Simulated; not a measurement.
A search over several starts for the lowest SCF solution of the cluster C₄ at the given spin, in a small basis.

```yaml
crystal:
  periodic: [false, false, false]
  atoms:
    - {symbol: C, position_ang: [-0.170083, -0.732794, 0.029268]}
    - {symbol: C, position_ang: [0.170057, 0.732802, -0.028722]}
    - {symbol: C, position_ang: [1.212372, -0.278861, 0.063213]}
    - {symbol: C, position_ang: [-1.212345, 0.278843, -0.063769]}
basis:
  gaussian: {orbitals: def2-SVP}
magnetization: {spin_polarized: true, initial_magnetization: 0}
hamiltonian: {xc: pbe0, dispersion: d4}
output: {orbitals: {seedname: orbitals}}
```

```sh
$ dft run in.yaml --threads 4 --pin off --events-out ev --progress --plain --max-ram 3916MiB
```

Output, abridged:

```
Functional definition: PBE0
589 factors; integrals over basis functions are off by at most 1.6e-3 eV
mean field evaluation 1: about -4128.7045 eV, gradient 1.1e1 eV
mean field evaluation 2: about -4129.1959 eV, gradient 7.0e0 eV
mean field evaluation 4: about -4129.4650 eV, gradient 4.8e-1 eV
mean field evaluation 8: about -4129.6541 eV, gradient 6.4e-3 eV
mean field evaluation 16: about -4129.6771 eV, gradient 3.6e-1 eV
mean field evaluation 32: about -4128.7886 eV, gradient 4.8e0 eV
mean field -4129.68317670 eV, -151.7630575438 hartree, gradient 2.3e-5 eV, S^2 0.287035; 4 other end points of the search recorded, 0 dependent functions left out
reference -4129.68318868 eV, -151.7630579843 hartree; 12, 12 occupied and 44, 44 virtual orbitals, 589 factors
Total energy: -4129.74316061 eV, -151.7652619121 hartree
```

Run time 1.3 s (4 threads of Arm Neoverse V1 on a shared host).

Other converged states that the search met: 0.03 eV higher (⟨S²⟩ = 0.00).

The unrestricted singlet has broken spin symmetry (⟨S²⟩ up to 0.29). The structure comes from a short search, and lower isomers may exist.
